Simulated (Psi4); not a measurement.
**CH3O− (SMILES C[O-]) at BCCD(T)/DZP (sfX2C, Cartesian functions)**

What is the vertical electron affinity of CH3O− at BCCD(T)/DZP (sfX2C, Cartesian functions)? 

The calculation is run with Psi4 1.11.

3 further runs of the same task are left out: 3 set aside as unsound or not needed.

### Step 1. Starting point

The species is CH3O− (5 atoms), meant as a singlet with charge -1. SMILES: `C[O-]`. The shape is that of a PBE0-D4/def2-TZVPD optimisation.

Bond lengths: C1–O2 1.328 Å, C1–H3 1.137 Å, C1–H4 1.137 Å, C1–H5 1.137 Å. Angles: O2–C1–H3 115.8°, O2–C1–H4 115.8°, O2–C1–H5 115.8°, H3–C1–H4 102.5°, H3–C1–H5 102.5°, H4–C1–H5 102.5°.

### Step 2. The energy at BCCD(T)/DZP (sfX2C, Cartesian functions)

input.json

```json
{
 "schema_name": "qcschema_input",
 "schema_version": 1,
 "molecule": {
  "schema_name": "qcschema_molecule",
  "schema_version": 2,
  "symbols": ["C", "O", "H", "H", "H"],
  "geometry": [0.04459754, -0.0359048, -0.01096041, 1.96342544, -1.58396844, -0.48169119, -1.91599332, -0.89913169, -0.18519316, -0.0931635, 1.69319461, -1.27972253, 0.00113384, 0.82581032, 1.95737832],
  "molecular_charge": -1,
  "molecular_multiplicity": 1
 },
 "driver": "energy",
 "model": {
  "method": "bccd(t)",
  "basis": "DZP"
 },
 "keywords": {
  "scf_type": "pk",
  "relativistic": "x2c"
 }
}
```

On the command line:

```sh
psi4 --qcschema input.json -n 1 --memory 1600MB
```

stdout:

```text
[...]
  Running in c1 symmetry.
[...]
  Nuclear repulsion =   34.468965183712221
[...]
  Multiplicity = 1
[...]
  Nalpha       = 9
  Nbeta        = 9
[...]
    Number of basis functions: 47
[...]
    WARNING: The X2C and Dirac Hamiltonians have substatially different eigenvalues!
             This is probably caused by the recontraction of the basis set.
[...]
   @RHF iter   1:  -114.31518056602327   -6.53073e-01   1.24649e-02 ADIIS/DIIS
[...]
   @RHF iter  11:  -114.48634675654279   -2.98428e-13   8.70641e-10 DIIS
[...]
    Orbital Energies [Eh]
    ---------------------
    Doubly Occupied:
       1A    -20.175359     2A    -11.028766     3A     -0.971262
       4A     -0.603245     5A     -0.318358     6A     -0.318342
       7A     -0.253019     8A     -0.076922     9A     -0.076917
[...]
  @RHF Final Energy:  -114.48634675654279
   => Energetics <=
    Nuclear Repulsion Energy =             34.4689651837122213
    One-Electron Energy =                -230.2662464290802404
    Two-Electron Energy =                  81.3109344888252394
    Total Energy =                       -114.4863467565427868
[...]
 Multipole Moments:
 ------------------------------------------------------------------------------------
     Multipole            Electronic (a.u.)      Nuclear  (a.u.)        Total (a.u.)
 ------------------------------------------------------------------------------------
 L = 1.  Multiply by 2.5417464519 to convert [e a0] to [Debye]
 Dipole X            :          1.7465535           -2.4289971           -0.6824436
 Dipole Y            :         -1.4087624            1.9594870            0.5507246
 Dipole Z            :         -0.4284223            0.5958459            0.1674236
 Magnitude           :                                                    0.8927808
[...]
      * MP2 total energy                      = -114.852717077521390
[...]
      * CCSD total energy                     = -114.873105164342334
[...]
      * CCSD total energy                     = -114.872334315173802
[...]
      * MP2 total energy                      = -114.859942359404997
[...]
      * CCSD total energy                     = -114.872331323772698
[...]
      * CCSD(T) total energy                  = -114.881442158708950
[...]
```

The result, in JSON:

```text
{
 "driver": "energy",
 "model": {
  "method": "bccd(t)",
  "basis": "DZP"
 },
 "success": true,
 "return_result": -114.88144215870895,
 "properties": {
  "calcinfo_nbasis": 47,
  "calcinfo_nmo": 47,
  "calcinfo_nalpha": 9,
  "calcinfo_nbeta": 9,
  "calcinfo_natom": 5,
  "nuclear_repulsion_energy": 34.46896518371222,
  "return_energy": -114.88144215870895,
  "scf_one_electron_energy": -230.26624642908024,
  "scf_two_electron_energy": 81.31093448882524,
  "scf_dipole_moment": [-0.6824436109484884, 0.5507245616476073, 0.16742360351610214],
  "scf_total_energy": -114.48634675654279,
  "scf_iterations": 11,
  "mp2_same_spin_correlation_energy": -0.08410256493177826,
  "mp2_opposite_spin_correlation_energy": -0.282267756046774,
  "mp2_singles_energy": -1.5321862202354236e-26,
  "mp2_doubles_energy": -0.36637032097855227,
  "mp2_correlation_energy": -0.36637032097855227,
  "mp2_total_energy": -114.85271707752139,
  "ccsd_same_spin_correlation_energy": -0.07474659975348485,
  "ccsd_opposite_spin_correlation_energy": -0.3120118080460022,
  "ccsd_singles_energy": 0.0,
  "ccsd_doubles_energy": -0.38675840779948706,
  "ccsd_correlation_energy": -0.3867584077994871,
  "ccsd_total_energy": -114.87310516434233,
  "ccsd_iterations": 8
 }
}
```

It took 26 s on 1 thread of Intel Xeon Platinum 8259CL at 2.50GHz (Skylake/Cascade Lake), shared host; peak memory 0.24 GiB.

### Step 3. Doublet [CH3O]2− at the same level

calc.inp

```
memory 1.6 GB

molecule {
  -2 2
  C
  O 1 1.328223
  H 1 1.137354 2 115.75005
  H 1 1.137241 3 102.52189 2 126.96348
  H 1 1.137275 4 102.52178 3 -106.07274
  units angstrom
}

set basis DZP
set reference uhf
set scf_type pk
set relativistic x2c

result, w = energy("bccd(t)", return_wfn=True)
```

On the command line:

```sh
psi4 -i calc.inp -o calc.out -n 1
```

calc.out:

```text
[...]
  Running in c1 symmetry.
[...]
  Nuclear repulsion =   34.468967868700489
[...]
  Multiplicity = 2
[...]
  Nalpha       = 10
  Nbeta        = 9
[...]
    Number of basis functions: 47
[...]
    WARNING: The X2C and Dirac Hamiltonians have substatially different eigenvalues!
             This is probably caused by the recontraction of the basis set.
[...]
   @UHF iter   1:  -113.67000422942965   -7.89660e-03   1.62742e-02 ADIIS/DIIS
[...]
   @UHF iter  18:  -113.98619075492243   -2.61480e-12   8.33201e-09 DIIS
[...]
   @S^2 Observed:                7.526858800E-01
[...]
    Orbital Energies [Eh]
    ---------------------
    Alpha Occupied:
       1A    -19.923189     2A    -10.782930     3A     -0.730440
       4A     -0.346528     5A     -0.064175     6A     -0.064162
       7A     -0.009366     8A      0.174508     9A      0.174513
      10A      0.492873
    Alpha Virtual:
      11A      0.754756    12A      0.803835    13A      0.803845
      14A      0.936378    15A      0.936383    16A      1.223150
      17A      1.360909    18A      1.434029    19A      1.521271
      20A      1.521277    21A      1.689070    22A      1.708068
      23A      1.708084    24A      2.002424    25A      2.094522
[...]
  @UHF Final Energy:  -113.98619075492243
   => Energetics <=
    Nuclear Repulsion Energy =             34.4689678687004886
    One-Electron Energy =                -234.3333476264024853
    Two-Electron Energy =                  85.8781890027795782
    Total Energy =                       -113.9861907549224327
  UHF NO Occupations:
  HONO-2 :    8  A 1.9997907
  HONO-1 :    9  A 1.9993023
[...]
 Multipole Moments:
 ------------------------------------------------------------------------------------
     Multipole            Electronic (a.u.)      Nuclear  (a.u.)        Total (a.u.)
 ------------------------------------------------------------------------------------
 L = 1.  Multiply by 2.5417464519 to convert [e a0] to [Debye]
 Dipole X            :         -0.0000566            0.0000043           -0.0000523
 Dipole Y            :         -0.0002536            0.0001332           -0.0001204
 Dipole Z            :          3.6013433           -3.1772074            0.4241359
 Magnitude           :                                                    0.4241359
[...]
      * MP2 total energy                      = -114.367560946603291
[...]
      * CCSD total energy                     = -114.385621806487904
[...]
      * CCSD total energy                     = -114.384754611254166
[...]
      * MP2 total energy                      = -114.376386461439964
[...]
      * CCSD total energy                     = -114.384751554447007
[...]
      * CCSD(T) total energy                     = -114.394872086306535
[...]
```

Wall time 87 s (1 thread of Intel Xeon Platinum 8259CL at 2.50GHz (Skylake/Cascade Lake), shared host); peak memory 0.24 GiB.

### Step 4. Summary of results

Level: BCCD(T)/DZP (sfX2C, Cartesian functions).

| quantity | value |
| --- | --- |
| singlet CH3O−: total energy | -114.88144 Eh |
| singlet CH3O−: HOMO energy (Hartree–Fock orbitals) | -2.09 eV |
| singlet CH3O−: LUMO energy (Hartree–Fock orbitals) | 13.80 eV |
| singlet CH3O−: HOMO–LUMO gap (to an unbound level, set by the basis) | 15.89 eV |
| singlet CH3O−: correlation energy | -395.1 mEh |
| doublet [CH3O]2−: total energy | -114.39487 Eh |
| doublet [CH3O]2−: HOMO energy (Hartree–Fock orbitals) (highest over α and β) | 13.41 eV |
| doublet [CH3O]2−: LUMO energy (Hartree–Fock orbitals) (lowest over α and β) | 20.54 eV |
| doublet [CH3O]2−: correlation energy | -408.7 mEh |
| doublet [CH3O]2−: ⟨S²⟩ of the reference determinant | 0.753 |
| vertical electron affinity (to the doublet dianion) | -13.240 eV |

The dianion lies 13.24 eV (1277 kJ/mol) above the anion: the electron isn't bound at this level, and such a value depends on the basis. Without diffuse functions anions come out too high. The HOMO (doublet [CH3O]2−) lies at positive energy, 13.41 eV: the electron is unbound at this level or held by a compact basis; values depend on the basis.
